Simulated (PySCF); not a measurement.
# BFH4Si: core binding energies at several levels of theory, part 2 of 2

PySCF 2.14.0. Atoms count from 0. Earlier steps stand in the parts before.

## 7. X-ray photoelectron lines: HF, X2C

The job: settings as JSON, then the geometry in Å.

```
{"job": {"kind": "xps", "xc": "HF"}, "charge": 0, "multiplicity": 1}
F      2.009467     1.075633    -0.152758
B      1.285242    -0.018165    -0.004434
Si    -0.748811     0.075100     0.001228
H      1.899430    -1.059487     0.119925
H     -1.268194    -0.507607     1.279704
H     -1.276121     1.466460    -0.146421
H     -1.276928    -0.765407    -1.120545
```

Level: delta-SCF UKS HF, pcX-2 on the ionised atom, pcseg-1 elsewhere, spin-free X2C.

Output:

```text
ground state, core basis on atom 0 (F), 97 functions
  cycle   1  E = -416.00420062  |g| = 4.84e-01
  cycle   2  E = -416.05559923  |g| = 2.92e-01
  cycle   3  E = -416.06828444  |g| = 4.90e-02
  cycle   4  E = -416.06930626  |g| = 1.04e-02
  cycle   5  E = -416.06937031  |g| = 1.99e-03
  cycle   6  E = -416.06937349  |g| = 4.41e-04
  E(ground) = -416.06937349 Eh
hole in F 1s of atom 0
  cycle   1  E = -389.73450942  |g| = 2.56e+00
  cycle   2  E = -390.40856923  |g| = 1.14e+00
  cycle   3  E = -390.61645287  |g| = 7.78e-02
  cycle   4  E = -390.61795972  |g| = 1.61e-02
  cycle   5  E = -390.61813515  |g| = 5.90e-03
  cycle   6  E = -390.61816156  |g| = 1.10e-03
  cycle   7  E = -390.61816267  |g| = 3.17e-04
  E(ion) = -390.61816267 Eh   <S^2> = 0.7605   hole on atom = 1.000   binding energy = 692.563 eV
ground state, core basis on atom 1 (B), 97 functions
  cycle   1  E = -416.01262479  |g| = 5.93e-02
  cycle   2  E = -416.01297908  |g| = 3.62e-02
  cycle   3  E = -416.01317287  |g| = 2.61e-03
  cycle   4  E = -416.01317527  |g| = 4.72e-04
  E(ground) = -416.01317527 Eh
hole in B 1s of atom 1
  cycle   1  E = -408.33746926  |g| = 1.13e+00
  cycle   2  E = -408.64058071  |g| = 4.33e-01
  cycle   3  E = -408.71423452  |g| = 1.46e-01
  cycle   4  E = -408.72211784  |g| = 3.89e-02
  cycle   5  E = -408.72310005  |g| = 1.34e-02
  cycle   6  E = -408.72346285  |g| = 5.88e-03
  cycle   7  E = -408.72354344  |g| = 2.53e-03
  cycle   8  E = -408.72356121  |g| = 8.54e-04
  cycle   9  E = -408.72356326  |g| = 3.33e-04
  E(ion) = -408.72356326 Eh   <S^2> = 0.7756   hole on atom = 1.000   binding energy = 198.360 eV
ground state, core basis on atom 2 (Si), 108 functions
  cycle   1  E = -416.07937894  |g| = 7.17e-02
  cycle   2  E = -416.07952954  |g| = 6.91e-03
  cycle   3  E = -416.07953713  |g| = 3.12e-03
  cycle   4  E = -416.07953889  |g| = 8.03e-04
  cycle   5  E = -416.07953913  |g| = 1.80e-04
  E(ground) = -416.07953913 Eh
hole in Si 1s of atom 2
  cycle   1  E = -347.14505922  |g| = 4.31e+00
  cycle   2  E = -348.10205840  |g| = 9.98e-01
  cycle   3  E = -348.19022141  |g| = 7.22e-02
  cycle   4  E = -348.19121373  |g| = 1.68e-02
  cycle   5  E = -348.19132131  |g| = 6.80e-03
  cycle   6  E = -348.19135594  |g| = 2.67e-03
  cycle   7  E = -348.19137285  |g| = 1.52e-03
  cycle   8  E = -348.19138156  |g| = 4.48e-04
  E(ion) = -348.19138156 Eh   <S^2> = 0.7550   hole on atom = 1.000   binding energy = 1847.331 eV
hole in Si 2p of atom 2
  cycle   1  E = -411.85509503  |g| = 1.20e+00
  cycle   2  E = -412.14694120  |g| = 3.81e-01
  cycle   3  E = -412.16816417  |g| = 2.88e-02
  cycle   4  E = -412.16856191  |g| = 1.42e-02
  cycle   5  E = -412.16868147  |g| = 6.29e-03
  cycle   6  E = -412.16874713  |g| = 3.16e-03
  cycle   7  E = -412.16877624  |g| = 1.21e-03
  cycle   8  E = -412.16878109  |g| = 4.03e-04
  E(ion) = -412.16878109 Eh   <S^2> = 0.7610   hole on atom = 1.002   binding energy = 106.417 eV
  2p3/2 = 106.224 eV   2p1/2 = 106.818 eV
```

Wall time 3.9 s (1 thread of Arm Neoverse V1, shared host); peak memory 0.39 GiB.

The holes in one table. −ε is the ground-state orbital energy:

```
       hole  stands for               environment  ΔSCF (eV; 2p as the shell's mean)  −ε (eV)   ⟨S²⟩
  F1s on F0          F0      fluorine bonded to B                             692.56    716.6  0.761
  B1s on B1          B1  boron bonded to F, Si, H                             198.36    208.9  0.776
Si1s on Si2         Si2  silicon bonded to B, 3 H                            1847.33   1875.8  0.755
Si2p on Si2         Si2  silicon bonded to B, 3 H                             106.42    115.0  0.761
```

With the spin-orbit splitting: Si2 2p3/2 106.22, 2p1/2 106.82 eV. The table gives each 2p level as the mean over the whole 2p shell (two parts 2p3/2, one part 2p1/2), which differs a little from the single hole in the log.

## 8. Core-electron binding energies: SCAN, X2C

The job, as its differences from that of step 7:

```diff
@@ -1,2 +1,2 @@
-{"job": {"kind": "xps", "xc": "HF"}, "charge": 0, "multiplicity": 1}
+{"job": {"kind": "xps", "basis": "pcX-1"}, "charge": 0, "multiplicity": 1}
 F      2.009467     1.075633    -0.152758
```

Level: delta-SCF UKS SCAN, pcX-1 on the ionised atom, pcseg-1 elsewhere, spin-free X2C.

Output:

```text
ground state, core basis on atom 0 (F), 76 functions
  cycle   1  E = -417.13537684  |g| = 5.05e-01
  cycle   2  E = -417.01864057  |g| = 1.02e+00
  cycle   3  E = -417.16966448  |g| = 5.46e-02
  cycle   4  E = -417.17035201  |g| = 1.31e-02
  cycle   5  E = -417.17038608  |g| = 3.28e-03
  cycle   6  E = -417.17039166  |g| = 6.67e-04
  cycle   7  E = -417.17039118  |g| = 1.07e-04
  E(ground) = -417.19916855 Eh
hole in F 1s of atom 0
  cycle   1  E = -390.79777909  |g| = 2.57e+00
  cycle   2  E = -390.58360184  |g| = 2.11e+00
  cycle   3  E = -391.59099382  |g| = 3.53e-01
  cycle   4  E = -391.60916852  |g| = 2.54e-01
  cycle   5  E = -391.66914129  |g| = 4.71e-02
  cycle   6  E = -391.67098860  |g| = 8.83e-03
  cycle   7  E = -391.67103994  |g| = 2.41e-03
  cycle   8  E = -391.67104579  |g| = 2.67e-04
  E(ion) = -391.70585762 Eh   <S^2> = 0.7558   hole on atom = 1.000   binding energy = 693.708 eV
ground state, core basis on atom 1 (B), 76 functions
  cycle   1  E = -417.17197625  |g| = 3.10e-02
  cycle   2  E = -417.17177982  |g| = 4.29e-02
  cycle   3  E = -417.17206822  |g| = 8.70e-03
  cycle   4  E = -417.17208073  |g| = 1.60e-03
  cycle   5  E = -417.17208353  |g| = 2.23e-04
  E(ground) = -417.19901593 Eh
hole in B 1s of atom 1
  cycle   1  E = -409.49653720  |g| = 1.15e+00
  cycle   2  E = -407.59881048  |g| = 1.83e+00
  cycle   3  E = -409.73097453  |g| = 4.35e-01
  cycle   4  E = -409.86709146  |g| = 2.20e-01
  cycle   5  E = -409.87672072  |g| = 1.91e-01
  cycle   6  E = -409.88980719  |g| = 2.09e-02
  cycle   7  E = -409.89008886  |g| = 7.91e-03
  cycle   8  E = -409.89015766  |g| = 1.97e-03
  cycle   9  E = -409.89016284  |g| = 1.04e-03
  cycle  10  E = -409.89016566  |g| = 5.04e-04
  cycle  11  E = -409.89016558  |g| = 1.12e-04
  E(ion) = -409.91889092 Eh   <S^2> = 0.7875   hole on atom = 1.000   binding energy = 198.102 eV
ground state, core basis on atom 2 (Si), 88 functions
  cycle   1  E = -417.26947128  |g| = 1.80e-01
  cycle   2  E = -417.26954150  |g| = 2.92e-02
  cycle   3  E = -417.26949268  |g| = 2.68e-02
  cycle   4  E = -417.26957831  |g| = 1.17e-02
  cycle   5  E = -417.26959805  |g| = 2.98e-04
  E(ground) = -417.25320887 Eh
hole in Si 1s of atom 2
  cycle   1  E = -348.35281712  |g| = 4.35e+00
  cycle   2  E = -348.72072981  |g| = 1.98e+00
  cycle   3  E = -349.23585069  |g| = 5.81e-01
  cycle   4  E = -349.35288129  |g| = 3.77e-01
  cycle   5  E = -349.39769500  |g| = 1.16e-01
  cycle   6  E = -349.40342281  |g| = 1.45e-02
  cycle   7  E = -349.40353664  |g| = 2.42e-03
  cycle   8  E = -349.40353974  |g| = 1.08e-03
  cycle   9  E = -349.40354031  |g| = 4.20e-04
  E(ion) = -349.39614415 Eh   <S^2> = 0.7525   hole on atom = 1.000   binding energy = 1846.485 eV
hole in Si 2p of atom 2
  cycle   1  E = -413.00727867  |g| = 1.22e+00
  cycle   2  E = -413.02036031  |g| = 9.57e-01
  cycle   3  E = -413.30012775  |g| = 2.30e-01
  cycle   4  E = -413.31472940  |g| = 1.49e-01
  cycle   5  E = -413.32157584  |g| = 2.76e-02
  cycle   6  E = -413.32201828  |g| = 3.59e-03
  cycle   7  E = -413.32203026  |g| = 1.51e-03
  cycle   8  E = -413.32203174  |g| = 8.05e-04
  cycle   9  E = -413.32203411  |g| = 2.28e-04
  E(ion) = -413.31819667 Eh   <S^2> = 0.7533   hole on atom = 1.002   binding energy = 107.077 eV
  2p3/2 = 106.884 eV   2p1/2 = 107.504 eV
```

Wall time 6.5 s (1 thread of Arm Neoverse V1, shared host); peak memory 0.39 GiB.

The holes in one table. −ε is the ground-state orbital energy:

| hole | stands for | environment | ΔSCF (eV; 2p as the shell's mean) | −ε (eV) | ⟨S²⟩ |
| --- | --- | --- | --- | --- | --- |
| F1s on F0 | F0 | fluorine bonded to B | 693.71 | 667.1 | 0.756 |
| B1s on B1 | B1 | boron bonded to F, Si, H | 198.10 | 181.9 | 0.788 |
| Si1s on Si2 | Si2 | silicon bonded to B, 3 H | 1846.48 | 1793.1 | 0.752 |
| Si2p on Si2 | Si2 | silicon bonded to B, 3 H | 107.09 | 96.1 | 0.753 |

With the spin-orbit splitting: Si2 2p3/2 106.88, 2p1/2 107.50 eV. The table gives each 2p level as the mean over the whole 2p shell (two parts 2p3/2, one part 2p1/2), which differs a little from the single hole in the log.

## 9. Core holes by ΔSCF: SCAN, X2C

The job, as its differences from that of step 8:

```diff
@@ -1,2 +1,2 @@
-{"job": {"kind": "xps", "basis": "pcX-1"}, "charge": 0, "multiplicity": 1}
+{"job": {"kind": "xps", "basis": "def2-TZVP"}, "charge": 0, "multiplicity": 1}
 F      2.009467     1.075633    -0.152758
```

Level: delta-SCF UKS SCAN, def2-TZVP on the ionised atom, pcseg-1 elsewhere, spin-free X2C.

Output:

```text
ground state, core basis on atom 0 (F), 83 functions
  cycle   1  E = -417.19336100  |g| = 5.09e-01
  cycle   2  E = -417.05680365  |g| = 1.08e+00
  cycle   3  E = -417.23089267  |g| = 4.73e-02
  cycle   4  E = -417.23145595  |g| = 1.23e-02
  cycle   5  E = -417.23150107  |g| = 2.53e-03
  cycle   6  E = -417.23150247  |g| = 5.87e-04
  cycle   7  E = -417.23150331  |g| = 1.11e-04
  E(ground) = -417.25962770 Eh
hole in F 1s of atom 0
  cycle   1  E = -390.85215427  |g| = 2.46e+00
  cycle   2  E = -390.66718117  |g| = 1.88e+00
  cycle   3  E = -391.61698794  |g| = 3.90e-01
  cycle   4  E = -391.66442606  |g| = 2.27e-01
  cycle   5  E = -391.71091095  |g| = 5.36e-02
  cycle   6  E = -391.71314947  |g| = 7.70e-03
  cycle   7  E = -391.71319363  |g| = 2.56e-03
  cycle   8  E = -391.71320092  |g| = 2.57e-04
  E(ion) = -391.74813656 Eh   <S^2> = 0.7556   hole on atom = 1.000   binding energy = 694.203 eV
ground state, core basis on atom 1 (B), 83 functions
  cycle   1  E = -417.18772549  |g| = 1.11e-01
  cycle   2  E = -417.18291059  |g| = 2.04e-01
  cycle   3  E = -417.18960210  |g| = 5.67e-03
  cycle   4  E = -417.18960969  |g| = 1.72e-03
  cycle   5  E = -417.18961186  |g| = 2.69e-04
  E(ground) = -417.21638859 Eh
hole in B 1s of atom 1
  cycle   1  E = -409.51170970  |g| = 1.12e+00
  cycle   2  E = -407.69064252  |g| = 1.67e+00
  cycle   3  E = -409.69541359  |g| = 4.84e-01
  cycle   4  E = -409.88615142  |g| = 1.51e-01
  cycle   5  E = -409.88010334  |g| = 2.00e-01
  cycle   6  E = -409.89470303  |g| = 1.47e-02
  cycle   7  E = -409.89483364  |g| = 3.43e-03
  cycle   8  E = -409.89485062  |g| = 1.97e-03
  cycle   9  E = -409.89485927  |g| = 8.77e-04
  cycle  10  E = -409.89485949  |g| = 3.49e-04
  E(ion) = -409.92396509 Eh   <S^2> = 0.7808   hole on atom = 1.000   binding energy = 198.437 eV
ground state, core basis on atom 2 (Si), 85 functions
  cycle   1  E = -417.21480978  |g| = 4.19e-02
  cycle   2  E = -417.21473059  |g| = 3.95e-02
  cycle   3  E = -417.21490183  |g| = 1.74e-02
  cycle   4  E = -417.21494862  |g| = 1.26e-03
  cycle   5  E = -417.21494817  |g| = 3.72e-04
  E(ground) = -417.19919082 Eh
hole in Si 1s of atom 2
  cycle   1  E = -348.27797010  |g| = 2.95e+00
  cycle   2  E = -348.60720098  |g| = 1.53e+00
  cycle   3  E = -349.08484690  |g| = 4.75e-01
  cycle   4  E = -349.18247824  |g| = 2.78e-01
  cycle   5  E = -349.20488807  |g| = 8.21e-02
  cycle   6  E = -349.20807616  |g| = 5.68e-03
  cycle   7  E = -349.20809391  |g| = 2.02e-03
  cycle   8  E = -349.20809717  |g| = 8.73e-04
  cycle   9  E = -349.20809840  |g| = 3.64e-04
  E(ion) = -349.20100206 Eh   <S^2> = 0.7523   hole on atom = 1.000   binding energy = 1850.325 eV
hole in Si 2p of atom 2
  cycle   1  E = -412.95048998  |g| = 1.17e+00
  cycle   2  E = -412.96625701  |g| = 8.66e-01
  cycle   3  E = -413.23238796  |g| = 2.56e-01
  cycle   4  E = -413.25432279  |g| = 1.33e-01
  cycle   5  E = -413.25988880  |g| = 2.46e-02
  cycle   6  E = -413.26024800  |g| = 3.59e-03
  cycle   7  E = -413.26025820  |g| = 1.82e-03
  cycle   8  E = -413.26026243  |g| = 7.45e-04
  cycle   9  E = -413.26026341  |g| = 2.80e-04
  E(ion) = -413.25816643 Eh   <S^2> = 0.7531   hole on atom = 1.003   binding energy = 107.241 eV
  2p3/2 = 107.053 eV   2p1/2 = 107.664 eV
```

It took 7.3 s on 1 thread of Arm Neoverse V1, shared host; peak memory 0.39 GiB.

Binding energies by hole, beside the orbital energy of the ground state; the difference holds orbital relaxation and, for a density functional, its self-interaction error:

```
       hole  stands for               environment  ΔSCF (eV; 2p as the shell's mean)  −ε (eV)   ⟨S²⟩
  F1s on F0          F0      fluorine bonded to B                             694.20    667.5  0.756
  B1s on B1          B1  boron bonded to F, Si, H                             198.44    182.0  0.781
Si1s on Si2         Si2  silicon bonded to B, 3 H                            1850.32   1794.1  0.752
Si2p on Si2         Si2  silicon bonded to B, 3 H                             107.26     96.1  0.753
```

With the spin-orbit splitting: Si2 2p3/2 107.05, 2p1/2 107.66 eV. The table gives each 2p level as the mean over the whole 2p shell (two parts 2p3/2, one part 2p1/2), which differs a little from the single hole in the log.

## 10. Core holes by ΔSCF: SCAN, non-relativistic

The job, as its differences from that of step 9:

```diff
@@ -1,2 +1,2 @@
-{"job": {"kind": "xps", "basis": "def2-TZVP"}, "charge": 0, "multiplicity": 1}
+{"job": {"kind": "xps", "x2c": false}, "charge": 0, "multiplicity": 1}
 F      2.009467     1.075633    -0.152758
```

Method: delta-SCF UKS SCAN, pcX-2 on the ionised atom, pcseg-1 elsewhere, non-relativistic.

Output:

```text
ground state, core basis on atom 0 (F), 97 functions
  cycle   1  E = -416.55570397  |g| = 5.10e-01
  cycle   2  E = -416.42512900  |g| = 1.07e+00
  cycle   3  E = -416.59216882  |g| = 4.79e-02
  cycle   4  E = -416.59268419  |g| = 1.48e-02
  cycle   5  E = -416.59273492  |g| = 3.46e-03
  cycle   6  E = -416.59274092  |g| = 8.33e-04
  cycle   7  E = -416.59274126  |g| = 1.16e-04
  E(ground) = -416.62117610 Eh
hole in F 1s of atom 0
  cycle   1  E = -390.23899902  |g| = 2.57e+00
  cycle   2  E = -390.02200160  |g| = 2.15e+00
  cycle   3  E = -391.04537663  |g| = 3.53e-01
  cycle   4  E = -391.06019071  |g| = 2.62e-01
  cycle   5  E = -391.12235120  |g| = 4.83e-02
  cycle   6  E = -391.12438471  |g| = 9.34e-03
  cycle   7  E = -391.12444633  |g| = 2.60e-03
  cycle   8  E = -391.12445170  |g| = 3.31e-04
  E(ion) = -391.15937555 Eh   <S^2> = 0.7562   hole on atom = 1.000   binding energy = 692.851 eV
ground state, core basis on atom 1 (B), 97 functions
  cycle   1  E = -416.54652789  |g| = 1.19e-01
  cycle   2  E = -416.54142045  |g| = 2.11e-01
  cycle   3  E = -416.54856043  |g| = 8.04e-03
  cycle   4  E = -416.54857262  |g| = 3.60e-03
  cycle   5  E = -416.54857722  |g| = 3.88e-04
  E(ground) = -416.57577583 Eh
hole in B 1s of atom 1
  cycle   1  E = -408.87135023  |g| = 1.15e+00
  cycle   2  E = -406.93497005  |g| = 1.88e+00
  cycle   3  E = -409.11625699  |g| = 4.25e-01
  cycle   4  E = -409.23949463  |g| = 2.29e-01
  cycle   5  E = -409.25480367  |g| = 1.86e-01
  cycle   6  E = -409.26727996  |g| = 2.50e-02
  cycle   7  E = -409.26767193  |g| = 9.55e-03
  cycle   8  E = -409.26777102  |g| = 2.01e-03
  cycle   9  E = -409.26777585  |g| = 1.10e-03
  cycle  10  E = -409.26777745  |g| = 6.34e-04
  cycle  11  E = -409.26777766  |g| = 1.82e-04
  E(ion) = -409.29641665 Eh   <S^2> = 0.7912   hole on atom = 1.000   binding energy = 198.081 eV
ground state, core basis on atom 2 (Si), 108 functions
  cycle   1  E = -416.58662900  |g| = 2.41e-02
  cycle   2  E = -416.58661481  |g| = 1.67e-02
  cycle   3  E = -416.58664752  |g| = 1.19e-02
  cycle   4  E = -416.58666850  |g| = 2.80e-03
  cycle   5  E = -416.58667135  |g| = 1.36e-04
  E(ground) = -416.57158152 Eh
hole in Si 1s of atom 2
  cycle   1  E = -347.83786016  |g| = 4.32e+00
  cycle   2  E = -348.18582444  |g| = 1.99e+00
  cycle   3  E = -348.70971071  |g| = 5.94e-01
  cycle   4  E = -348.83012536  |g| = 3.87e-01
  cycle   5  E = -348.87657188  |g| = 1.22e-01
  cycle   6  E = -348.88263180  |g| = 1.52e-02
  cycle   7  E = -348.88273542  |g| = 3.40e-03
  cycle   8  E = -348.88274183  |g| = 1.44e-03
  cycle   9  E = -348.88274314  |g| = 4.84e-04
  E(ion) = -348.87522031 Eh   <S^2> = 0.7527   hole on atom = 1.000   binding energy = 1842.112 eV
hole in Si 2p of atom 2
  cycle   1  E = -412.32667597  |g| = 1.22e+00
  cycle   2  E = -412.33416864  |g| = 9.63e-01
  cycle   3  E = -412.61859455  |g| = 2.38e-01
  cycle   4  E = -412.63390375  |g| = 1.54e-01
  cycle   5  E = -412.64108017  |g| = 2.97e-02
  cycle   6  E = -412.64155138  |g| = 4.88e-03
  cycle   7  E = -412.64156953  |g| = 1.73e-03
  cycle   8  E = -412.64157189  |g| = 8.42e-04
  cycle   9  E = -412.64157258  |g| = 2.73e-04
  E(ion) = -412.63908530 Eh   <S^2> = 0.7533   hole on atom = 1.002   binding energy = 107.009 eV
  2p3/2 = 106.819 eV   2p1/2 = 107.435 eV
```

Wall time 8.2 s (1 thread of Arm Neoverse V1, shared host); peak memory 0.39 GiB.

The holes in one table. −ε is the ground-state orbital energy:

```csv
hole,stands for,environment,ΔSCF (eV; 2p as the shell's mean),−ε (eV),⟨S²⟩
F1s on F0,F0,fluorine bonded to B,692.85,666.8,0.756
B1s on B1,B1,"boron bonded to F, Si, H",198.08,182.0,0.791
Si1s on Si2,Si2,"silicon bonded to B, 3 H",1842.11,1788.9,0.753
Si2p on Si2,Si2,"silicon bonded to B, 3 H",107.02,96.0,0.753
```

With the spin-orbit splitting: Si2 2p3/2 106.82, 2p1/2 107.43 eV. The table gives each 2p level as the mean over the whole 2p shell (two parts 2p3/2, one part 2p1/2), which differs a little from the single hole in the log.

## 11. Results

This closing draws on all 2 parts.

```
                                           quantity                  value
                                        point group                     Cs
               rotational constants (main isotopes)  35.36, 4.36, 4.06 GHz
                   F1s binding energies, SCAN/pcX-2           F0 693.49 eV
                   B1s binding energies, SCAN/pcX-2           B1 198.12 eV
                  Si1s binding energies, SCAN/pcX-2         Si2 1846.46 eV
                  Si2p binding energies, SCAN/pcX-2          Si2 106.98 eV
                  F1s binding energies, B3LYP/pcX-2           F0 693.20 eV
                  B1s binding energies, B3LYP/pcX-2           B1 198.43 eV
                 Si1s binding energies, B3LYP/pcX-2         Si2 1845.12 eV
                 Si2p binding energies, B3LYP/pcX-2          Si2 106.97 eV
                   F1s binding energies, PBE0/pcX-2           F0 692.59 eV
                   B1s binding energies, PBE0/pcX-2           B1 197.82 eV
                  Si1s binding energies, PBE0/pcX-2         Si2 1844.26 eV
                  Si2p binding energies, PBE0/pcX-2          Si2 106.63 eV
                    F1s binding energies, PBE/pcX-2           F0 692.36 eV
                    B1s binding energies, PBE/pcX-2           B1 197.25 eV
                   Si1s binding energies, PBE/pcX-2         Si2 1843.14 eV
                   Si2p binding energies, PBE/pcX-2          Si2 106.31 eV
                     F1s binding energies, HF/pcX-2           F0 692.56 eV
                     B1s binding energies, HF/pcX-2           B1 198.36 eV
                    Si1s binding energies, HF/pcX-2         Si2 1847.33 eV
                    Si2p binding energies, HF/pcX-2          Si2 106.42 eV
                   F1s binding energies, SCAN/pcX-1           F0 693.71 eV
                   B1s binding energies, SCAN/pcX-1           B1 198.10 eV
                  Si1s binding energies, SCAN/pcX-1         Si2 1846.48 eV
                  Si2p binding energies, SCAN/pcX-1          Si2 107.09 eV
               F1s binding energies, SCAN/def2-TZVP           F0 694.20 eV
               B1s binding energies, SCAN/def2-TZVP           B1 198.44 eV
              Si1s binding energies, SCAN/def2-TZVP         Si2 1850.32 eV
              Si2p binding energies, SCAN/def2-TZVP          Si2 107.26 eV
 F1s binding energies, SCAN/pcX-2, non-relativistic           F0 692.85 eV
 B1s binding energies, SCAN/pcX-2, non-relativistic           B1 198.08 eV
Si1s binding energies, SCAN/pcX-2, non-relativistic         Si2 1842.11 eV
Si2p binding energies, SCAN/pcX-2, non-relativistic          Si2 107.02 eV
```

**Reading.** The start of the PBE0/def2-SVP relaxation was shaken at random by about 0.01 Å, so part of the energy gained, and of the first lengths quoted, undoes that. Relaxing lowered the energy by 0.101 eV in 4 steps; the close pair that moved most is Si2–H6, from 1.452 to 1.498 Å.
